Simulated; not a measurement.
# Molecular dynamics of BClFH3

Input file:

```yaml
crystal:
  periodic: [false, false, false]
  atoms:
    - { symbol: B, position_ang: [0.01124, -0.190417, 0.025741] }
    - { symbol: F, position_ang: [0.005416, 0.132466, 1.540406] }
    - { symbol: H, position_ang: [1.061542, 0.108445, -0.464484] }
    - { symbol: H, position_ang: [-1.059705, 0.039789, -0.456916] }
    - { symbol: Cl, position_ang: [0.076632, -2.165857, 0.543604] }
    - { symbol: H, position_ang: [0.042173, -1.039126, 1.623247] }
basis:
  gaussian: { orbitals: def2-SVP }
hamiltonian:
  xc: b3lyp
md:
  timestep: 0.5
  n_steps: 200
  ensemble: nve
  temperature: 300.0
  initial_velocities: maxwell_boltzmann
  seed: 5710
```

Launched with:

```bash
$ dft run input.yaml --threads 1 --pin off --max-ram 2048MiB --backend cpu --events-out ev --progress --plain --runs-dir out
```

It starts at the highest image of a converged band, a first-order saddle point between two minima.

Output, in part (one step line in 7, the closing report, with atoms numbered from 0):

```
md step     0: t =     0.00 fs  T =   300.0 K  F+E_penalty+E_count = -15958.75047706 eV  E_kin = 0.155112 eV  conserved = -15958.59536506 eV  (24 SCF iters)
md step     7: t =     3.50 fs  T =   186.6 K  F+E_penalty+E_count = -15958.69150350 eV  E_kin = 0.096496 eV  conserved = -15958.59500735 eV  (23 SCF iters)
md step    14: t =     7.00 fs  T =   116.5 K  F+E_penalty+E_count = -15958.65530407 eV  E_kin = 0.060224 eV  conserved = -15958.59508012 eV  (23 SCF iters)
md step    21: t =    10.50 fs  T =   121.2 K  F+E_penalty+E_count = -15958.65776335 eV  E_kin = 0.062652 eV  conserved = -15958.59511185 eV  (24 SCF iters)
md step    28: t =    14.00 fs  T =   122.9 K  F+E_penalty+E_count = -15958.65857705 eV  E_kin = 0.063545 eV  conserved = -15958.59503174 eV  (23 SCF iters)
md step    35: t =    17.50 fs  T =   193.6 K  F+E_penalty+E_count = -15958.69520514 eV  E_kin = 0.100095 eV  conserved = -15958.59510993 eV  (29 SCF iters)
md step    42: t =    21.00 fs  T =   319.6 K  F+E_penalty+E_count = -15958.76033793 eV  E_kin = 0.165266 eV  conserved = -15958.59507232 eV  (30 SCF iters)
md step    49: t =    24.50 fs  T =   509.8 K  F+E_penalty+E_count = -15958.85859748 eV  E_kin = 0.263593 eV  conserved = -15958.59500452 eV  (30 SCF iters)
md step    56: t =    28.00 fs  T =   887.2 K  F+E_penalty+E_count = -15959.05434522 eV  E_kin = 0.458731 eV  conserved = -15958.59561390 eV  (25 SCF iters)
md step    63: t =    31.50 fs  T =  1019.3 K  F+E_penalty+E_count = -15959.12213574 eV  E_kin = 0.527025 eV  conserved = -15958.59511068 eV  (30 SCF iters)
md step    70: t =    35.00 fs  T =  1240.2 K  F+E_penalty+E_count = -15959.23662407 eV  E_kin = 0.641211 eV  conserved = -15958.59541281 eV  (30 SCF iters)
md step    77: t =    38.50 fs  T =  1477.3 K  F+E_penalty+E_count = -15959.35930600 eV  E_kin = 0.763816 eV  conserved = -15958.59548982 eV  (28 SCF iters)
md step    84: t =    42.00 fs  T =  1492.9 K  F+E_penalty+E_count = -15959.36712688 eV  E_kin = 0.771906 eV  conserved = -15958.59522117 eV  (29 SCF iters)
md step    91: t =    45.50 fs  T =  1502.1 K  F+E_penalty+E_count = -15959.37207778 eV  E_kin = 0.776639 eV  conserved = -15958.59543910 eV  (24 SCF iters)
md step    98: t =    49.00 fs  T =  1518.3 K  F+E_penalty+E_count = -15959.37987888 eV  E_kin = 0.785001 eV  conserved = -15958.59487739 eV  (28 SCF iters)
md step   105: t =    52.50 fs  T =  1659.2 K  F+E_penalty+E_count = -15959.45327718 eV  E_kin = 0.857865 eV  conserved = -15958.59541266 eV  (28 SCF iters)
md step   112: t =    56.00 fs  T =  1645.3 K  F+E_penalty+E_count = -15959.44602186 eV  E_kin = 0.850704 eV  conserved = -15958.59531778 eV  (29 SCF iters)
md step   119: t =    59.50 fs  T =  1585.6 K  F+E_penalty+E_count = -15959.41462254 eV  E_kin = 0.819812 eV  conserved = -15958.59481050 eV  (28 SCF iters)
md step   126: t =    63.00 fs  T =  1775.7 K  F+E_penalty+E_count = -15959.51368485 eV  E_kin = 0.918100 eV  conserved = -15958.59558495 eV  (28 SCF iters)
md step   133: t =    66.50 fs  T =  1789.9 K  F+E_penalty+E_count = -15959.52077793 eV  E_kin = 0.925470 eV  conserved = -15958.59530809 eV  (28 SCF iters)
md step   140: t =    70.00 fs  T =  1664.9 K  F+E_penalty+E_count = -15959.45595237 eV  E_kin = 0.860831 eV  conserved = -15958.59512155 eV  (28 SCF iters)
md step   147: t =    73.50 fs  T =  1738.7 K  F+E_penalty+E_count = -15959.49460869 eV  E_kin = 0.898998 eV  conserved = -15958.59561095 eV  (30 SCF iters)
md step   154: t =    77.00 fs  T =  1801.5 K  F+E_penalty+E_count = -15959.52655947 eV  E_kin = 0.931469 eV  conserved = -15958.59509042 eV  (28 SCF iters)
md step   161: t =    80.50 fs  T =  1819.9 K  F+E_penalty+E_count = -15959.53664093 eV  E_kin = 0.940960 eV  conserved = -15958.59568096 eV  (28 SCF iters)
md step   168: t =    84.00 fs  T =  1673.4 K  F+E_penalty+E_count = -15959.46028679 eV  E_kin = 0.865215 eV  conserved = -15958.59507132 eV  (30 SCF iters)
md step   175: t =    87.50 fs  T =  1747.2 K  F+E_penalty+E_count = -15959.49843131 eV  E_kin = 0.903351 eV  conserved = -15958.59508042 eV  (29 SCF iters)
md step   182: t =    91.00 fs  T =  1899.9 K  F+E_penalty+E_count = -15959.57833309 eV  E_kin = 0.982341 eV  conserved = -15958.59599162 eV  (29 SCF iters)
md step   189: t =    94.50 fs  T =  1636.9 K  F+E_penalty+E_count = -15959.44093591 eV  E_kin = 0.846335 eV  conserved = -15958.59460048 eV  (23 SCF iters)
md step   196: t =    98.00 fs  T =  1719.8 K  F+E_penalty+E_count = -15959.48470060 eV  E_kin = 0.889190 eV  conserved = -15958.59551014 eV  (23 SCF iters)
md step   200: t =   100.00 fs  T =  1712.7 K  F+E_penalty+E_count = -15959.48056240 eV  E_kin = 0.885520 eV  conserved = -15958.59504234 eV  (23 SCF iters)
Total energy: -15959.48079154 eV, -586.5001013644 hartree
Atom 0 at    -0.115185     0.803634     0.285119 Å, force     0.645666     0.227806     1.617507 eV/Å
Atom 1 at     0.029571     1.227530     1.543089 Å, force     0.054573    -0.127016    -0.267891 eV/Å
Atom 2 at     0.815711     0.187638    -0.132054 Å, force     0.045255    -0.151178    -0.491452 eV/Å
Atom 3 at    -1.139516     1.120025    -0.178611 Å, force    -0.734927     0.022249    -0.864336 eV/Å
Atom 4 at     0.137553    -3.009990     0.488728 Å, force    -1.113498    -0.867335    -0.408638 eV/Å
Atom 5 at    -0.874154    -3.811290     0.110247 Å, force     1.102932     0.895474     0.414811 eV/Å
Dipole moment:    -0.225071    -0.271061    -0.227736 e Å
```

The run went to its last step. The conserved energy stayed within 0.13 meV per atom of its start (net change 0.054 meV per atom), so the integration is sound. The kinetic energy rose, since the run started high on the potential surface and went downhill. It ends in pieces (BFH2 + ClH), so much of that is their flight and rotation, not heat. A run of 0.1 ps of so small a system gives no equilibrium averages. The orbitals stay closed-shell, which can raise the energy where a bond breaks towards radicals; this wasn't checked here.

Between its relaxed ends the band would form B1–Cl5, F2–H6 and break B1–F2, Cl5–H6. These pairs go: B1–Cl5 2.04 → 3.83 Å, F2–H6 1.18 → 5.32 Å, B1–F2 1.55 → 1.34 Å, Cl5–H6 1.56 → 1.35 Å. In the last frame they stand as before the step (other bonds may differ from the relaxed reactants and products). It ends as BFH2 + ClH. Pairs count as bonded within 1.25 times the sum of covalent radii (0.12 Å more for H–H).

Last frame:

```xyz
6
Properties=species:S:1:pos:R:3
B -0.115 0.804 0.285
F 0.030 1.228 1.543
H 0.816 0.188 -0.132
H -1.139 1.120 -0.179
Cl 0.138 -3.010 0.489
H -0.874 -3.811 0.110
```

Run time: 5.2 min on 1 thread of Arm Neoverse V1, with other jobs on the host, peak memory 0.1 GiB.
